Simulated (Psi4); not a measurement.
# AlH2F (SMILES [H][Al]([H])[F]): SVWN5/def2-TZVPP

What is the vertical singlet–triplet gap of AlH2F at SVWN5/def2-TZVPP? 

The calculation is run with Psi4 1.11.

### 1 The system as given

AlH2F has 4 atoms, charge 0, and is taken as a singlet. SMILES: `[H][Al]([H])[F]`. Geometry: a GFN2-xTB relaxation, a rough one for these elements and not checked as a minimum.

Bond lengths: Al1–F4 1.642 Å, Al1–H2 1.528 Å, Al1–H3 1.528 Å. Angles: H2–Al1–F4 119.2°, H3–Al1–F4 119.2°, H2–Al1–H3 121.7°.

### 2 The energy at SVWN5/def2-TZVPP

Contents of calc.py:

```python
import psi4

psi4.set_memory(1600000000)
psi4.set_num_threads(1)
psi4.set_output_file('psi4.out', False)

molecule = psi4.geometry("""
Al
H 1 1.528203
H 1 1.527914 2 121.66971
F 1 1.641747 3 119.16461 2 -179.82005
units angstrom
symmetry c1
""")

psi4.set_options({
    'basis': 'def2-TZVPP',
    'puream': True,
    'e_convergence': 1e-09,
    'd_convergence': 1e-08,
    'scf_type': 'pk',
    'dft_radial_points': 99,
    'dft_spherical_points': 590,
})

e, wfn = psi4.energy("scf", dft_functional={"name": "SVWN5", "x_functionals": {"LDA_X": {}}, "c_functionals": {"LDA_C_VWN": {}}}, return_wfn=True)
print(f'total energy {e:.8f} hartree = {e * 27.211386:.5f} eV')
```

On the command line:

```console
$ python calc.py
```

psi4.out:

```text
[...]
  Running in c1 symmetry.
[...]
  Nuclear repulsion =   50.398203909570448
[...]
  Multiplicity = 1
[...]
  Nalpha       = 12
  Nbeta        = 12
[...]
    Number of basis functions: 101
[...]
   @RKS iter   1:  -341.76362491796937   -3.70049e-01   5.48168e-03 ADIIS/DIIS
[...]
   @RKS iter  10:  -341.87198989456681   -1.53477e-12   2.07887e-09 DIIS
[...]
    Orbital Energies [Eh]
    ---------------------
    Doubly Occupied:
       1A    -55.110805     2A    -24.065305     3A     -3.917115
       4A     -2.552068     5A     -2.544696     6A     -2.541969
       7A     -1.041014     8A     -0.422733     9A     -0.364359
      10A     -0.362833    11A     -0.346193    12A     -0.274911
[...]
  @RKS Final Energy:  -341.87198989456681
   => Energetics <=
    Nuclear Repulsion Energy =             50.3982039095704479
    One-Electron Energy =                -578.3087293553076051
    Two-Electron Energy =                 214.1780879081138664
    DFT Exchange-Correlation Energy =     -28.1395523569435682
    Empirical Dispersion Energy =           0.0000000000000000
    VV10 Nonlocal Energy =                  0.0000000000000000
    Total Energy =                       -341.8719898945668092
[...]
 Multipole Moments:
 ------------------------------------------------------------------------------------
     Multipole            Electronic (a.u.)      Nuclear  (a.u.)        Total (a.u.)
 ------------------------------------------------------------------------------------
 L = 1.  Multiply by 2.5417464519 to convert [e a0] to [Debye]
 Dipole X            :          0.0005800           -0.0042549           -0.0036749
 Dipole Y            :         -2.1606086            2.5737123            0.4131037
 Dipole Z            :         -1.2062515            1.4366289            0.2303774
 Magnitude           :                                                    0.4730137
[...]
```

Standard output:

```text
total energy -341.87198989 hartree = -9302.81068 eV
```

It took 7.8 s on 1 thread of Intel Xeon 6975P-C (Granite Rapids), shared host; peak memory 0.55 GiB.

### 3 The triplet

Contents of alfh2.py:

```python
import psi4

psi4.set_memory(1600000000)
psi4.set_num_threads(1)
psi4.core.set_output_file('alfh2.out', False)

molecule = psi4.geometry("""
0 3
Al     0.019600     0.032680     0.000940
H      1.546910    -0.017870     0.014080
H     -0.738990     1.358820    -0.019420
F     -0.827520    -1.373630     0.004400
symmetry c1
no_reorient
no_com
""")

options = {'basis': 'def2-TZVPP', 'reference': 'uks', 'puream': True, 'e_convergence': 1e-09, 'd_convergence': 1e-08, 'scf_type': 'pk', 'dft_radial_points': 99, 'dft_spherical_points': 590, 'maxiter': 200}
psi4.set_options(options)

e, wfn = psi4.energy("scf", dft_functional={"name": "SVWN5", "x_functionals": {"LDA_X": {}}, "c_functionals": {"LDA_C_VWN": {}}}, molecule=molecule, return_wfn=True)
psi4.oeprop(wfn, "DIPOLE", "MULLIKEN_CHARGES", "MAYER_INDICES", title="SCF")
print('E =', round(e, 9))
for k, v in sorted(psi4.core.scalar_variables().items()):
    print(f'{k:45s} {v:18.10f}')
```

On the command line:

```console
$ python alfh2.py
```

alfh2.out:

```text
[...]
  Running in c1 symmetry.
[...]
  Nuclear repulsion =   50.398213572615205
[...]
  Multiplicity = 3
[...]
  Nalpha       = 13
  Nbeta        = 11
[...]
    Number of basis functions: 101
[...]
   @UKS iter   1:  -341.58371778595648   -1.90142e-01   5.46535e-03 ADIIS/DIIS
[...]
   @UKS iter  12:  -341.68618057957514   -7.24754e-11   4.61284e-09 DIIS
[...]
   @S^2 Observed:                2.002325495E+00
[...]
    Orbital Energies [Eh]
    ---------------------
    Alpha Occupied:
       1A    -55.124560     2A    -24.084156     3A     -3.932811
       4A     -2.564435     5A     -2.561706     6A     -2.560938
       7A     -1.057807     8A     -0.462375     9A     -0.397758
      10A     -0.395234    11A     -0.375162    12A     -0.357026
      13A     -0.116749
    Alpha Virtual:
      14A     -0.063009    15A     -0.031009    16A      0.043831
      17A      0.060921    18A      0.072850    19A      0.112018
      20A      0.140630    21A      0.143228    22A      0.158409
      23A      0.206933    24A      0.244476    25A      0.274172
[...]
  @UKS Final Energy:  -341.68618057957514
   => Energetics <=
    Nuclear Repulsion Energy =             50.3982135726152052
    One-Electron Energy =                -577.7010369068366344
    Two-Electron Energy =                 213.6712163024502900
    DFT Exchange-Correlation Energy =     -28.0545735478039404
    Empirical Dispersion Energy =           0.0000000000000000
    VV10 Nonlocal Energy =                  0.0000000000000000
    Total Energy =                       -341.6861805795751366
[...]
 Multipole Moments:
 ------------------------------------------------------------------------------------
     Multipole            Electronic (a.u.)      Nuclear  (a.u.)        Total (a.u.)
 ------------------------------------------------------------------------------------
 L = 1.  Multiply by 2.5417464519 to convert [e a0] to [Debye]
 Dipole X            :         12.4193544          -12.0658257            0.3535287
 Dipole Y            :         20.6114794          -20.0252010            0.5862784
 Dipole Z            :         -0.0936434            0.0878345           -0.0058089
 Magnitude           :                                                    0.6846450
[...]
  Mulliken Charges: (a.u.)
   Center  Symbol    Alpha    Beta     Spin     Total
       1    AL     7.03733  5.90689  1.13044  0.05577
       2     H     0.64413  0.26336  0.38077  0.09251
       3     H     0.64407  0.26351  0.38056  0.09242
       4     F     4.67447  4.56624  0.10823 -0.24070
   Total alpha = 13.00000, Total beta = 11.00000, Total charge =  0.00000
  Mayer Bond Indices:
  Total Bond Index:
  Irrep: 1 Size: 4 x 4
[...]
```

Standard output:

```text
E = -341.68618058
CURRENT ENERGY                                   -341.6861805796
CURRENT REFERENCE ENERGY                         -341.6861805796
DD SOLVATION ENERGY                                 0.0000000000
DFT FUNCTIONAL TOTAL ENERGY                      -341.6861805796
DFT TOTAL ENERGY                                 -341.6861805796
DFT VV10 ENERGY                                     0.0000000000
DFT XC ENERGY                                     -28.0545735478
GRID ELECTRONS ALPHA                               12.9999999497
GRID ELECTRONS BETA                                10.9999999223
GRID ELECTRONS TOTAL                               23.9999998721
NUCLEAR REPULSION ENERGY                           50.3982135726
ONE-ELECTRON ENERGY                              -577.7010369068
PCM POLARIZATION ENERGY                             0.0000000000
PE ENERGY                                           0.0000000000
SCF ITERATION ENERGY                             -341.6861805796
SCF ITERATIONS                                     12.0000000000
SCF TOTAL ENERGY                                 -341.6861805796
TWO-ELECTRON ENERGY                               213.6712163025
XC GRID RADIAL POINTS                              99.0000000000
XC GRID SPHERICAL POINTS                          590.0000000000
XC GRID TOTAL POINTS                           224711.0000000000
```

Run time: 12 s. Hardware: 1 thread of Intel Xeon 6975P-C (Granite Rapids), shared host; peak memory 0.55 GiB.

### 4 Summary of results

Level: SVWN5/def2-TZVPP.

```
                                        quantity          value
                           singlet: total energy  -341.87199 Eh
                          singlet: dipole moment         1.20 D
                            singlet: HOMO energy       -7.48 eV
                            singlet: LUMO energy       -2.34 eV
                          singlet: HOMO–LUMO gap        5.14 eV
                           triplet: total energy  -341.68618 Eh
                          triplet: dipole moment         1.74 D
     triplet: HOMO energy (highest over α and β)       -3.18 eV
                                   triplet: ⟨S²⟩          2.002
vertical energy of the triplet above the singlet       5.056 eV
```

At this shape the triplet lies 5.06 eV (117 kcal/mol) above the singlet.
